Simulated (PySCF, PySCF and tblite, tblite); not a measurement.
# C3H7N: telling isomers apart by computed NMR

Aim: see whether computed shieldings tell isomers of C3H7N apart.

Programs: PySCF 2.14.0 with density-fitted response routines of our own, and tblite 0.8.0. All values are computed, except where a source is named. Atoms count from 0 throughout.

### 1 The starting structure

11 atoms, charge 0, multiplicity 1; geometry from: MMFF94s geometry. This is the first candidate.

Bonds of the start (Å): C0–C1 1.53, C0–C3 1.52, C0–H4 1.09, C0–H5 1.10, C1–H6 1.09, C1–H7 1.11, C1–N2 1.49, C3–H10 1.10, C3–H9 1.11, N2–C3 1.47, N2–H8 1.01.

### 2 GFN2-xTB relaxation, isomer A, conformer 1

Job settings and geometry (Å):

```
{"job": {"xc": "GFN2-xTB", "basis": "xTB", "kind": "relax"}, "charge": 0, "multiplicity": 1}
C     -0.953200    -0.145100    -0.172000
C     -0.011200     1.050000     0.022300
N      1.105900     0.152200    -0.395400
C      0.291800    -0.995500     0.044600
H     -1.381200    -0.215300    -1.174500
H     -1.767700    -0.252200     0.561000
H     -0.178500     1.913400    -0.617300
H      0.084500     1.387100     1.076200
H      1.979400     0.285800     0.101700
H      0.462700    -1.281900     1.103700
H      0.373000    -1.895700    -0.576200
```

On the command line:

```
OMP_NUM_THREADS=1 python ens_run.py task.json out
```

One launch serves the whole session.

What it wrote:

```text
step      E/eV     max force
  0    -350.32904    1.063
  1    -350.35815    0.415
  2    -350.37029    0.317
  3    -350.37979    0.207
  4    -350.38369    0.178
  5    -350.38734    0.142
  6    -350.38943    0.137
  7    -350.39116    0.148
  8    -350.39283    0.174
  9    -350.39482    0.161
 10    -350.39690    0.127
 11    -350.39891    0.149
 12    -350.40072    0.150
 13    -350.40256    0.144
 14    -350.40459    0.164
 15    -350.40653    0.195
 16    -350.40829    0.199
 17    -350.41020    0.167
 18    -350.41271    0.155
 19    -350.41599    0.187
 20    -350.41925    0.135
 21    -350.42110    0.077
 22    -350.42170    0.063
 23    -350.42201    0.057
 24    -350.42228    0.040
 25    -350.42243    0.029
 26    -350.42243    0.029
 27    -350.42247    0.025
 28    -350.42256    0.013
 29    -350.42256    0.011
 30    -350.42258    0.007
 31    -350.42258    0.005
 32    -350.42258    0.002
```

Gain 0.094 eV; displacement 0.17 Å root mean square.

### 3 Shieldings, isomer A, conformer 1: PBE0/pcSseg-1

Job settings and geometry (Å):

```
{"job": {"xc": "PBE0", "basis": "pcSseg-1", "kind": "nmr", "pop": true}, "charge": 0, "multiplicity": 1}
C     -0.955624    -0.139427    -0.098404
C     -0.002920     1.060985    -0.023526
N      1.126028     0.160357    -0.271141
C      0.298346    -1.018059    -0.000640
H     -1.465622    -0.223897    -1.053521
H     -1.674607    -0.234737     0.711128
H     -0.109803     1.822779    -0.798693
H     -0.001368     1.548705     0.958346
H      1.941124     0.285134     0.317981
H      0.435231    -1.463957     0.991412
H      0.414639    -1.795214    -0.758907
```

What it wrote:

```text
coarse grid: 8664 points
cycle   1  E = -172.9577604584  dE =  4.402e-01  |g| = 3.220e-01  |ddm| = 2.790e+00
cycle   2  E = -172.9503289693  dE =  7.431e-03  |g| = 3.847e-01  |ddm| = 6.614e-01
cycle   3  E = -172.9842808181  dE = -3.395e-02  |g| = 4.153e-02  |ddm| = 3.554e-01
cycle   4  E = -172.9845680647  dE = -2.872e-04  |g| = 1.381e-02  |ddm| = 3.250e-02
cycle   5  E = -172.9846029348  dE = -3.487e-05  |g| = 5.626e-03  |ddm| = 1.311e-02
cycle   6  E = -172.9846096582  dE = -6.723e-06  |g| = 4.225e-04  |ddm| = 4.170e-03
final grid: 82224 points
cycle   7  E = -173.0076354630  dE = -2.078e-05  |g| = 7.766e-03  |ddm| = 1.966e-02
cycle   8  E = -173.0076281253  dE =  7.338e-06  |g| = 9.651e-03  |ddm| = 1.431e-02
cycle   9  E = -173.0076505347  dE = -2.241e-05  |g| = 4.217e-04  |ddm| = 7.889e-03
cycle  10  E = -173.0076505634  dE = -2.871e-08  |g| = 1.971e-04  |ddm| = 3.827e-04
cycle  11  E = -173.0076505711  dE = -7.635e-09  |g| = 2.746e-05  |ddm| = 1.481e-04
cycle  12  E = -173.0076505712  dE = -1.561e-10  |g| = 3.082e-06  |ddm| = 2.641e-05
converged SCF energy = -173.0076505712

GIAO shielding tensors (ppm)
atom      isotropic    diamagn.    paramagn.     s11        s22        s33       span
  0 C      165.536     249.106     -83.570    151.838    162.737    182.032     30.194
  1 C      136.307     245.541    -109.233    110.918    127.798    170.206     59.289
  2 N      235.450     318.773     -83.323    181.787    254.863    269.699     87.911
  3 C      136.323     245.539    -109.216    110.934    127.818    170.218     59.284
  4 H       29.211      29.920      -0.709     26.281     27.336     34.016      7.735
  5 H       29.698      29.872      -0.174     26.023     28.034     35.037      9.015
  6 H       27.992      29.062      -1.070     24.677     25.611     33.688      9.011
  7 H       27.794      29.887      -2.093     25.159     26.341     31.882      6.723
  8 H       31.366      32.216      -0.850     24.436     29.138     40.525     16.090
  9 H       27.796      29.889      -2.093     25.161     26.344     31.884      6.724
 10 H       27.993      29.064      -1.070     24.677     25.613     33.690      9.013
```

Wall time 5.8 s (1 thread of AMD EPYC 7B13, shared host).

This run: HOMO -6.25 eV, LUMO 1.43 eV; dipole 1.34 D.

### 4 Single-point energy, isomer A, conformer 1: r2SCAN/def2-TZVP

The job, as its differences from that of step 3:

```diff
@@ -1,2 +1,2 @@
-{"job": {"xc": "PBE0", "basis": "pcSseg-1", "kind": "nmr", "pop": true}, "charge": 0, "multiplicity": 1}
+{"job": {"xc": "r2SCAN", "basis": "def2-TZVP", "kind": "sp"}, "charge": 0, "multiplicity": 1}
 C     -0.955624    -0.139427    -0.098404
```

What it wrote:

```text
coarse grid: 37968 points
cycle   1  E = -173.1449281272  dE =  2.994e-01  |g| = 4.157e-01  |ddm| = 2.273e+00
cycle   2  E = -173.0915807170  dE =  5.335e-02  |g| = 6.405e-01  |ddm| = 1.234e+00
cycle   3  E = -173.1900706371  dE = -9.849e-02  |g| = 6.368e-02  |ddm| = 8.437e-01
cycle   4  E = -173.1907582997  dE = -6.877e-04  |g| = 2.913e-02  |ddm| = 7.399e-02
cycle   5  E = -173.1909223678  dE = -1.641e-04  |g| = 9.144e-03  |ddm| = 2.818e-02
cycle   6  E = -173.1909404008  dE = -1.803e-05  |g| = 7.195e-04  |ddm| = 7.183e-03
cycle   7  E = -173.1909404871  dE = -8.636e-08  |g| = 4.406e-04  |ddm| = 1.296e-03
final grid: 82224 points
cycle   8  E = -173.1924054837  dE = -1.187e-06  |g| = 9.974e-04  |ddm| = 7.629e-03
cycle   9  E = -173.1924052155  dE =  2.682e-07  |g| = 1.447e-03  |ddm| = 2.222e-03
cycle  10  E = -173.1924056875  dE = -4.720e-07  |g| = 1.423e-04  |ddm| = 1.418e-03
cycle  11  E = -173.1924056914  dE = -3.964e-09  |g| = 5.750e-05  |ddm| = 2.127e-04
cycle  12  E = -173.1924056921  dE = -6.748e-10  |g| = 1.360e-05  |ddm| = 3.941e-05
converged SCF energy = -173.1924056921
```

Wall time 14 s (1 thread of AMD EPYC 7B13, shared host).

Key values: HOMO -5.15 eV, LUMO 1.11 eV; dipole 1.22 D.

### 5 The ensemble, isomer A: properties at PBE0/pcSseg-1

Job settings and geometry (Å):

```
{"job": {"study": "conf", "smiles": "C1CNC1", "search": {"seed": 5939, "n_embed": 60, "ff_keep": 14, "window": 2.5, "nmax": 6, "temps": [250, 298.15, 350], "t_ref": 298.15, "order": 0.0005}, "level": {"nmr": {"xc": "PBE0", "basis": "pcSseg-1"}, "sp": {"xc": "r2SCAN", "basis": "def2-TZVP"}}, "kind": "conf"}, "charge": 0, "multiplicity": 1}
C     -0.955624    -0.139427    -0.098404
C     -0.002920     1.060985    -0.023526
N      1.126028     0.160357    -0.271141
C      0.298346    -1.018059    -0.000640
H     -1.465622    -0.223897    -1.053521
H     -1.674607    -0.234737     0.711128
H     -0.109803     1.822779    -0.798693
H     -0.001368     1.548705     0.958346
H      1.941124     0.285134     0.317981
H      0.435231    -1.463957     0.991412
H      0.414639    -1.795214    -0.758907
```

What it wrote:

```text
conformer  sym    E(xTB)   E(DFT)   G(298.15 K)  weight  dipole/D
    1     Cs      0.000    0.000    0.000   1.0000    1.224

mean shielding (ppm) by class
class atoms           250 K   298.15 K      350 K
  0 C  0            165.536    165.536    165.536
  1 C  1,3          136.315    136.315    136.315
  2 N  2             235.45     235.45     235.45
  3 H  4,5           29.455     29.455     29.455
  4 H  6,7,9         27.894     27.894     27.894
  5 H  8             31.366     31.366     31.366
```

The search (ETKDG and KDG, MMFF94s, GFN2-xTB) embedded 60 structures, kept 2 distinct ones after the force field and 1 after xTB; 1 was carried on (window 2.5 kcal/mol at the search's own energies). Energies: r2SCAN/def2-TZVP with D3(BJ).

Conformer by conformer (298 K):

```csv
no.,group,mirror pair,ΔE xTB,ΔE DFT,ΔG,weight (%),μ (D),"A, B, C (GHz)"
1,Cs,no,0.00,0.00,0.00,100.0,1.22,"11.64, 11.59, 6.66"
```

Energies in kcal/mol. ΔG holds xTB vibrations and rotation, symmetry numbers and mirror pairs.

Shifts against references run at the same level (¹³C TMS 186.9, ¹⁵N NH3 267.7, ¹H TMS 31.72 ppm of shielding), by class of atoms, at 298 K:

```csv
atoms,environment,average
"C1, C3",sp3 CH2 bonded to N,50.6
C0,sp3 CH2 in a ring,21.4
"H6, H7, H9, H10",hydrogen on an sp3 CH2 bonded to N,3.82
"H4, H5",hydrogen on an sp3 CH2 in a ring,2.26
H8,hydrogen on an amine nitrogen,0.35
N2,amine nitrogen,32.3
```

Effective distances for nuclear Overhauser effects, ⟨r⁻⁶⟩^(−1/6) as a mean over all pairs of two classes, so longer than the nearest pair where a class holds remote atoms (Å): H6···H8 2.55; H4···H6 2.65; H4···H8 3.69.

### 6 GFN2-xTB relaxation, isomer B, conformer 1

Job settings and geometry (Å):

```
{"job": {"xc": "GFN2-xTB", "basis": "xTB", "kind": "relax"}, "charge": 0, "multiplicity": 1}
C      1.307200     0.072900    -0.134100
C     -0.017100     0.118000     0.562400
C     -1.210200    -0.583100     0.001900
N     -1.122800     0.886400     0.006700
H      1.183700     0.040100    -1.214500
H      1.859100    -0.809800     0.172700
H      1.890300     0.964600     0.116500
H      0.100200     0.151500     1.654500
H     -1.929000    -1.016000     0.688600
H     -1.155200    -1.059900    -0.965200
H     -0.900600     1.238000    -0.915500
```

What it wrote:

```text
step      E/eV     max force
  0    -350.35450    0.987
  1    -350.37136    0.400
  2    -350.37786    0.276
  3    -350.38749    0.224
  4    -350.39083    0.173
  5    -350.39341    0.158
  6    -350.39515    0.120
  7    -350.39656    0.119
  8    -350.39738    0.074
  9    -350.39784    0.058
 10    -350.39808    0.036
 11    -350.39808    0.036
 12    -350.39817    0.031
 13    -350.39842    0.047
 14    -350.39851    0.037
 15    -350.39863    0.033
 16    -350.39875    0.038
 17    -350.39890    0.034
 18    -350.39899    0.029
 19    -350.39906    0.031
 20    -350.39912    0.031
 21    -350.39918    0.025
 22    -350.39924    0.021
 23    -350.39927    0.013
 24    -350.39928    0.009
 25    -350.39929    0.008
 26    -350.39930    0.007
 27    -350.39930    0.006
 28    -350.39930    0.005
 29    -350.39931    0.005
 30    -350.39931    0.004
 31    -350.39931    0.003
```

Relaxing gained 0.045 eV and moved the atoms by 0.04 Å on average (rms).

**GFN2-xTB relaxation, isomer B, conformer 2**

Job settings and geometry (Å):

```
{"job": {"xc": "GFN2-xTB", "basis": "xTB", "kind": "relax"}, "charge": 0, "multiplicity": 1}
C      1.399100    -0.040300    -0.132300
C      0.013300     0.257400     0.359800
C     -1.139400    -0.596900    -0.062800
N     -0.980700     0.780100    -0.566500
H      1.385000    -0.430400    -1.147100
H      1.870300    -0.778500     0.509900
H      1.998500     0.876300    -0.121900
H      0.023800     0.669100     1.375900
H     -1.953700    -0.765100     0.633000
H     -0.988300    -1.380400    -0.788400
H     -1.622500     1.411400    -0.085700
```

What it wrote:

```text
step      E/eV     max force
  0    -350.33506    1.067
  1    -350.35263    0.405
  2    -350.35844    0.256
  3    -350.36534    0.198
  4    -350.36959    0.189
  5    -350.37404    0.204
  6    -350.37688    0.161
  7    -350.37900    0.104
  8    -350.38037    0.122
  9    -350.38133    0.088
 10    -350.38195    0.071
 11    -350.38234    0.081
 12    -350.38264    0.062
 13    -350.38291    0.052
 14    -350.38313    0.043
 15    -350.38331    0.043
 16    -350.38346    0.040
 17    -350.38359    0.035
 18    -350.38359    0.035
 19    -350.38365    0.024
 20    -350.38374    0.026
 21    -350.38377    0.025
 22    -350.38383    0.014
 23    -350.38385    0.014
 24    -350.38388    0.017
 25    -350.38390    0.016
 26    -350.38392    0.016
 27    -350.38395    0.014
 28    -350.38397    0.015
 29    -350.38399    0.018
 30    -350.38401    0.018
 31    -350.38404    0.014
 32    -350.38406    0.010
 33    -350.38407    0.015
 34    -350.38409    0.017
 35    -350.38411    0.015
 36    -350.38414    0.015
 37    -350.38417    0.013
 38    -350.38420    0.013
 39    -350.38422    0.013
 40    -350.38424    0.016
 41    -350.38426    0.016
 42    -350.38429    0.015
 43    -350.38431    0.014
 44    -350.38433    0.016
 45    -350.38436    0.017
 46    -350.38440    0.019
 47    -350.38444    0.019
 48    -350.38446    0.010
 49    -350.38447    0.009
 50    -350.38447    0.008
 51    -350.38448    0.006
 52    -350.38448    0.005
 53    -350.38448    0.005
 54    -350.38448    0.005
 55    -350.38448    0.004
 56    -350.38449    0.004
 57    -350.38449    0.003
```

Gain 0.049 eV; displacement 0.06 Å root mean square.

### 7 Shieldings, isomer B, conformer 1: PBE0/pcSseg-1

Job settings and geometry (Å):

```
{"job": {"xc": "PBE0", "basis": "pcSseg-1", "kind": "nmr", "pop": false}, "charge": 0, "multiplicity": 1}
C      1.311205     0.064865    -0.143772
C     -0.018644     0.113701     0.566304
C     -1.199196    -0.573323    -0.000915
N     -1.123571     0.872696     0.027330
H      1.170708     0.022953    -1.222982
H      1.870673    -0.815955     0.165835
H      1.900554     0.948667     0.095348
H      0.052591     0.174800     1.647680
H     -1.939118    -0.999524     0.662619
H     -1.092749    -1.095611    -0.945149
H     -0.927028     1.289401    -0.878260
```

What it wrote:

```text
coarse grid: 8664 points
cycle   1  E = -172.9590253686  dE =  4.700e-01  |g| = 3.319e-01  |ddm| = 2.765e+00
cycle   2  E = -172.9587295985  dE =  2.958e-04  |g| = 3.520e-01  |ddm| = 6.330e-01
cycle   3  E = -172.9873586980  dE = -2.863e-02  |g| = 5.030e-02  |ddm| = 3.124e-01
cycle   4  E = -172.9877556399  dE = -3.969e-04  |g| = 2.127e-02  |ddm| = 4.269e-02
cycle   5  E = -172.9878510843  dE = -9.544e-05  |g| = 4.289e-03  |ddm| = 1.789e-02
cycle   6  E = -172.9878549288  dE = -3.845e-06  |g| = 9.516e-04  |ddm| = 4.394e-03
final grid: 82224 points
cycle   7  E = -173.0097893023  dE = -2.607e-05  |g| = 7.761e-03  |ddm| = 2.256e-02
cycle   8  E = -173.0097847947  dE =  4.508e-06  |g| = 8.989e-03  |ddm| = 1.375e-02
cycle   9  E = -173.0098043440  dE = -1.955e-05  |g| = 5.051e-04  |ddm| = 7.400e-03
cycle  10  E = -173.0098043916  dE = -4.761e-08  |g| = 1.987e-04  |ddm| = 4.652e-04
cycle  11  E = -173.0098043998  dE = -8.224e-09  |g| = 3.848e-05  |ddm| = 1.608e-04
cycle  12  E = -173.0098044001  dE = -2.597e-10  |g| = 1.604e-05  |ddm| = 3.683e-05
converged SCF energy = -173.0098044001

GIAO shielding tensors (ppm)
atom      isotropic    diamagn.    paramagn.     s11        s22        s33       span
  0 C      164.027     247.244     -83.217    139.755    162.516    189.810     50.056
  1 C      160.666     249.383     -88.717    119.924    156.540    205.536     85.612
  2 C      161.391     251.708     -90.316    129.994    150.435    203.745     73.751
  3 N      233.341     318.657     -85.316    150.718    255.317    293.988    143.270
  4 H       31.720      30.744       0.976     27.560     29.695     37.903     10.343
  5 H       29.880      29.361       0.520     25.551     27.267     36.824     11.273
  6 H       29.864      29.379       0.485     25.747     27.436     36.409     10.662
  7 H       30.033      30.544      -0.510     22.696     27.576     39.828     17.132
  8 H       30.289      29.855       0.435     24.119     26.553     40.196     16.077
  9 H       30.474      31.353      -0.880     25.006     28.671     37.744     12.738
 10 H       32.398      32.914      -0.516     26.623     26.886     43.685     17.061
```

It took 4.3 s on 1 thread of AMD EPYC 7B13, shared host.

This run: HOMO -6.81 eV, LUMO 1.58 eV; dipole 1.79 D.

### 8 Single-point energy, isomer B, conformer 1: r2SCAN/def2-TZVP

The job, as its differences from that of step 7:

```diff
@@ -1,2 +1,2 @@
-{"job": {"xc": "PBE0", "basis": "pcSseg-1", "kind": "nmr", "pop": false}, "charge": 0, "multiplicity": 1}
+{"job": {"xc": "r2SCAN", "basis": "def2-TZVP", "kind": "sp"}, "charge": 0, "multiplicity": 1}
 C      1.311205     0.064865    -0.143772
```

What it wrote:

```text
coarse grid: 37968 points
cycle   1  E = -173.1483291676  dE =  3.244e-01  |g| = 4.220e-01  |ddm| = 2.277e+00
cycle   2  E = -173.1140924419  dE =  3.424e-02  |g| = 5.756e-01  |ddm| = 9.968e-01
cycle   3  E = -173.1948514142  dE = -8.076e-02  |g| = 7.459e-02  |ddm| = 6.335e-01
cycle   4  E = -173.1957515970  dE = -9.002e-04  |g| = 3.620e-02  |ddm| = 7.137e-02
cycle   5  E = -173.1960293348  dE = -2.777e-04  |g| = 7.405e-03  |ddm| = 3.116e-02
cycle   6  E = -173.1960399948  dE = -1.066e-05  |g| = 2.612e-03  |ddm| = 6.516e-03
cycle   7  E = -173.1960414675  dE = -1.473e-06  |g| = 5.361e-04  |ddm| = 1.882e-03
final grid: 82224 points
cycle   8  E = -173.1975063405  dE = -1.210e-06  |g| = 1.151e-03  |ddm| = 7.001e-03
cycle   9  E = -173.1975059112  dE =  4.294e-07  |g| = 1.754e-03  |ddm| = 2.515e-03
cycle  10  E = -173.1975066282  dE = -7.170e-07  |g| = 1.321e-04  |ddm| = 1.524e-03
cycle  11  E = -173.1975066314  dE = -3.283e-09  |g| = 6.877e-05  |ddm| = 1.552e-04
cycle  12  E = -173.1975066324  dE = -1.005e-09  |g| = 1.522e-05  |ddm| = 4.456e-05
cycle  13  E = -173.1975066325  dE = -4.849e-11  |g| = 4.341e-06  |ddm| = 1.607e-05
converged SCF energy = -173.1975066325
```

Run time: 15 s. Hardware: 1 thread of AMD EPYC 7B13, shared host.

Key values: HOMO -5.71 eV, LUMO 1.29 eV; dipole 1.65 D.

### 9 Shieldings, isomer B, conformer 2: PBE0/pcSseg-1

Job settings and geometry (Å):

```
{"job": {"xc": "PBE0", "basis": "pcSseg-1", "kind": "nmr", "pop": false}, "charge": 0, "multiplicity": 1}
C      1.395828    -0.032210    -0.134925
C      0.009816     0.244906     0.388334
C     -1.139039    -0.585526    -0.035248
N     -0.952253     0.746983    -0.565845
H      1.337472    -0.352698    -1.170948
H      1.873320    -0.811877     0.455646
H      2.005317     0.867510    -0.083540
H     -0.013006     0.642498     1.401957
H     -1.942477    -0.777968     0.667263
H     -0.973992    -1.378530    -0.751826
H     -1.595562     1.439583    -0.196831
```

What it wrote:

```text
coarse grid: 8664 points
cycle   1  E = -172.9579809079  dE =  4.717e-01  |g| = 3.419e-01  |ddm| = 2.769e+00
cycle   2  E = -172.9543869806  dE =  3.594e-03  |g| = 3.789e-01  |ddm| = 6.708e-01
cycle   3  E = -172.9878665490  dE = -3.348e-02  |g| = 4.743e-02  |ddm| = 3.536e-01
cycle   4  E = -172.9881944636  dE = -3.279e-04  |g| = 2.273e-02  |ddm| = 4.203e-02
cycle   5  E = -172.9883041618  dE = -1.097e-04  |g| = 3.568e-03  |ddm| = 1.926e-02
cycle   6  E = -172.9883066581  dE = -2.496e-06  |g| = 1.045e-03  |ddm| = 3.232e-03
final grid: 82224 points
cycle   7  E = -173.0105479239  dE = -2.531e-05  |g| = 7.716e-03  |ddm| = 2.289e-02
cycle   8  E = -173.0105429024  dE =  5.021e-06  |g| = 9.076e-03  |ddm| = 1.398e-02
cycle   9  E = -173.0105628056  dE = -1.990e-05  |g| = 5.318e-04  |ddm| = 7.664e-03
cycle  10  E = -173.0105628587  dE = -5.311e-08  |g| = 2.044e-04  |ddm| = 5.298e-04
cycle  11  E = -173.0105628672  dE = -8.477e-09  |g| = 4.396e-05  |ddm| = 1.675e-04
cycle  12  E = -173.0105628676  dE = -3.691e-10  |g| = 1.647e-05  |ddm| = 4.908e-05
converged SCF energy = -173.0105628676

GIAO shielding tensors (ppm)
atom      isotropic    diamagn.    paramagn.     s11        s22        s33       span
  0 C      164.165     245.513     -81.347    142.603    160.424    189.469     46.865
  1 C      161.780     249.052     -87.272    120.763    155.543    209.033     88.271
  2 C      162.315     250.872     -88.557    132.036    153.726    201.183     69.147
  3 N      238.902     317.120     -78.218    160.650    249.426    306.629    145.979
  4 H       31.292      29.500       1.792     26.937     29.273     37.666     10.729
  5 H       30.348      29.084       1.264     25.976     27.813     37.255     11.279
  6 H       29.974      28.851       1.123     25.829     27.524     36.569     10.740
  7 H       29.791      31.247      -1.457     22.925     27.747     38.700     15.775
  8 H       29.970      30.481      -0.511     24.589     26.674     38.648     14.058
  9 H       30.732      30.550       0.182     24.764     28.128     39.303     14.539
 10 H       31.808      31.852      -0.044     24.390     25.713     45.321     20.932
```

Run time: 4.7 s. Hardware: 1 thread of AMD EPYC 7B13, shared host.

In short: HOMO -6.91 eV, LUMO 1.47 eV; dipole 1.60 D.

### 10 Single-point energy, isomer B, conformer 2: r2SCAN/def2-TZVP

The job, as its differences from that of step 9:

```diff
@@ -1,2 +1,2 @@
-{"job": {"xc": "PBE0", "basis": "pcSseg-1", "kind": "nmr", "pop": false}, "charge": 0, "multiplicity": 1}
+{"job": {"xc": "r2SCAN", "basis": "def2-TZVP", "kind": "sp"}, "charge": 0, "multiplicity": 1}
 C      1.395828    -0.032210    -0.134925
```

What it wrote:

```text
coarse grid: 37968 points
cycle   1  E = -173.1466507148  dE =  3.274e-01  |g| = 4.333e-01  |ddm| = 2.282e+00
cycle   2  E = -173.1029320656  dE =  4.372e-02  |g| = 6.162e-01  |ddm| = 1.068e+00
cycle   3  E = -173.1953521463  dE = -9.242e-02  |g| = 7.427e-02  |ddm| = 6.976e-01
cycle   4  E = -173.1962170628  dE = -8.649e-04  |g| = 3.823e-02  |ddm| = 7.815e-02
cycle   5  E = -173.1965278465  dE = -3.108e-04  |g| = 6.675e-03  |ddm| = 3.637e-02
cycle   6  E = -173.1965358168  dE = -7.970e-06  |g| = 2.886e-03  |ddm| = 5.930e-03
final grid: 82224 points
cycle   7  E = -173.1979765509  dE =  1.278e-06  |g| = 4.569e-03  |ddm| = 8.194e-03
cycle   8  E = -173.1979688762  dE =  7.675e-06  |g| = 7.466e-03  |ddm| = 7.465e-03
cycle   9  E = -173.1979810606  dE = -1.218e-05  |g| = 6.320e-04  |ddm| = 5.085e-03
cycle  10  E = -173.1979811509  dE = -9.036e-08  |g| = 6.879e-05  |ddm| = 5.748e-04
cycle  11  E = -173.1979811517  dE = -7.785e-10  |g| = 3.153e-05  |ddm| = 6.904e-05
converged SCF energy = -173.1979811517
```

It took 13 s on 1 thread of AMD EPYC 7B13, shared host.

Key values: HOMO -5.82 eV, LUMO 1.21 eV; dipole 1.49 D.

(Part 1 of 4 ends here.)
